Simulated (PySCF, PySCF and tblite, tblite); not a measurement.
# C4H6O2: a path driven as rotation about a bond, and NMR exchange

One table from this session's results is given with a row withheld; the runs are named, their logs left out.

Computed with tblite 0.8.0 (tight binding) and PySCF 2.14.0 (DFT, with response routines of our own); each step states its level. Atoms count from 0 throughout.

## The molecule as given

12 atoms, charge 0, multiplicity 1; geometry from: force field or distance geometry start.

Bonds of the start (Å): C0–C1 1.49, C0–H6 1.10, C0–H7 1.10, C0–H8 1.10, C1–C3 1.34, C1–O2 1.37, C3–C4 1.47, C3–H10 1.10, C4–H11 1.10, C4–O5 1.22, O2–H9 0.96.

Set-up of the first run:

The job: settings as JSON, then the geometry in Å.

```
{"job": {"xc": "GFN2-xTB", "basis": "xTB", "kind": "relax"}, "charge": 0, "multiplicity": 1}
C     -1.703200    -0.139100     0.767500
C     -0.371800     0.296400     0.245700
O     -0.248200     1.652400     0.111100
C      0.595900    -0.595800    -0.024900
C      1.958100    -0.301200    -0.485700
O      2.751100    -1.193900    -0.753800
H     -2.497300     0.187600     0.073400
H     -1.898000     0.323000     1.750000
H     -1.782100    -1.225800     0.883500
H      0.560900     1.905100    -0.334500
H      0.413100    -1.667700     0.120400
H      2.222800     0.758400    -0.600600
```

Run with:

```sh
$ OMP_NUM_THREADS=1 python ens_run.py task.json out
```

The driver reads the study from task.json and runs its stages one after another.

Among the steps run: GFN2-xTB relaxation, start minimum; Relaxed scan, rotation; Nudged elastic band, leg 1; Saddle search, leg 1; DFT refinement, start: PBE0-D3(BJ)/def2-SVP; Shieldings, start: PBE0/pcSseg-1; Shieldings, saddle of leg 1: PBE0/pcSseg-1; Shieldings, end: PBE0/pcSseg-1; Kinetics and line shapes; Shieldings, start: PBE0/pcSseg-1 in benzene; Single-point energy, saddle of leg 1: PBE0/pcSseg-1 in benzene; Shieldings, end: PBE0/pcSseg-1 in benzene; Second level: PBE0/pcSseg-1 + D3(BJ), IEF-PCM benzene; Shieldings, start: PBE0/pcseg-1; Single-point energy, saddle of leg 1: PBE0/pcseg-1; Shieldings, end: PBE0/pcseg-1; Second level: PBE0/pcseg-1 + D3(BJ).

One table of the session follows, with a row left open; its other results are not shown here.

It belongs to the step «Second level: PBE0/pcseg-1 + D3(BJ)». Barriers by level (kcal/mol; entropies in cal/(mol K)). Zero-point and thermal terms come from xTB in every row. ΔG‡ leaves symmetry out; the rate counts equivalent paths (a factor of 2); effective ΔG‡, where given, is the barrier that would give that rate by Eyring's equation alone:

| level | ΔE‡ | with zero-point | ΔH‡ | ΔG‡ (298 K) | ΔE of reaction |
| --- | --- | --- | --- | --- | --- |
| GFN2-xTB | 8.01 | 7.27 | 7.11 | 7.36 | 1.40 |
| PBE0-D3(BJ)/def2-SVP | 7.44 | 6.70 | 6.54 | 6.79 | 1.76 |
| PBE0/pcSseg-1 + D3(BJ) | ? | ? | ? | ? | ? |
| PBE0/pcseg-1 + D3(BJ) | 6.57 | 5.82 | 5.66 | 5.92 | 1.41 |

**Question.** Estimate the row for PBE0/pcSseg-1 + D3(BJ).

**Answer.** ΔE‡: 6.67; with zero-point: 5.92; ΔH‡: 5.76; ΔG‡ (298 K): 6.01; ΔE of reaction: 1.43. In the column «ΔE‡» it lies between PBE0/pcseg-1 + D3(BJ) (6.57) and PBE0-D3(BJ)/def2-SVP (7.44).

Cost (inputs of 12 atoms): wall time on one thread of Intel Xeon Platinum 8488C. For example: PBE0/pcseg-1 NMR shielding in PySCF (2 runs), 8.4 to 8.6 s each; PBE0/pcSseg-1 NMR shielding in PySCF (5 runs), 11 to 12 s each. The times give a sense of scale, and aren't a controlled comparison. The hosts were shared with other jobs.
